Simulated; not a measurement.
C4H7Cl can be A, `CC(C)=CCl`, or B, `CC/C=C\Cl`.

Isolated molecules relaxed with PBE0-D4/def2-TZVP; ΔE leaves out vibrations. CCSD(T)/CBS adds triple-zeta CCSD(T) − MP2 to the extrapolated MP2 energy (def2 sets, frozen cores). DFT in def2-TZVPP. B3LYP here is the variant with VWN-RPA as its local correlation; programs differ in this. One conformer a species, not always the lowest.

A:

Z-matrix (Å, degrees):
```
C
C 1 1.490
H 1 1.095 2 110.3
H 1 1.095 2 110.3 3 117.5
H 1 1.089 2 112.3 3 -121.2
C 2 1.496 1 116.4 3 -58.7
C 2 1.328 1 124.4 3 121.3
H 6 1.091 2 112.1 1 -180.0
H 6 1.095 2 110.6 1 -59.0
H 6 1.095 2 110.6 1 59.0
Cl 7 1.726 2 124.8 1 -0.0
H 7 1.082 2 122.6 1 180.0
```

B:

```xyz
12

C    -1.282   -0.944   -0.386
C     0.034   -0.672    0.335
C     0.812    0.419   -0.312
C     1.167    1.581    0.214
Cl    0.799    2.070    1.828
H    -1.927   -0.063   -0.362
H    -1.819   -1.771    0.082
H    -1.113   -1.205   -1.434
H     0.641   -1.585    0.331
H    -0.153   -0.422    1.381
H     1.115    0.262   -1.346
H     1.726    2.330   -0.331
```

Problem. Which is lower in electronic energy at CCSD(T)/CBS, and by how much? (Best estimate.)

Solution. The calculation gave: A, by 14.1 kJ/mol.

Problem. Give E(B) − E(A) in kJ/mol with PBE0-D4, r2SCAN-D4, HF/def2-TZVPP, B3LYP, CCSD(T)/def2-TZVPP, B3LYP-D4, B2PLYP. (Estimate.)

Solution. Computed: PBE0-D4 16.1, r2SCAN-D4 16.9, HF/def2-TZVPP 10.3, B3LYP 13.4, CCSD(T)/def2-TZVPP 13.9, B3LYP-D4 14.9, B2PLYP 14.1. None reverses the order clearly.

Largest T1 diagnostic: 0.010.

In def2-TZVPP, CCSD(T) changes the Hartree–Fock value by +3.6 kJ/mol (the triples alone add +0.8 kJ/mol) and MP2 changes it by +5.5 kJ/mol.

Wall times of runs on species here (12 atoms): PBE0-D4/def2-TZVPP single point (2 runs), 3.1 to 3.5 s each; B3LYP-D4/def2-TZVPP single point (2 runs), 4.4 to 5.5 s each; r2SCAN-D4/def2-TZVPP single point (2 runs), 4.5 to 5.5 s each; PBE0-D4/def2-TZVP relaxation (2 runs), 23 to 40 s each; PBE0-D4/def2-TZVP vibrational analysis, 3.1 min; CCSD(T)/def2-TZVPP single point (2 runs), 2.8 to 3.5 min each. They ran on 4 threads of Arm Neoverse V1 or Arm Neoverse V2. The hosts were shared with other jobs. The program was a development build.
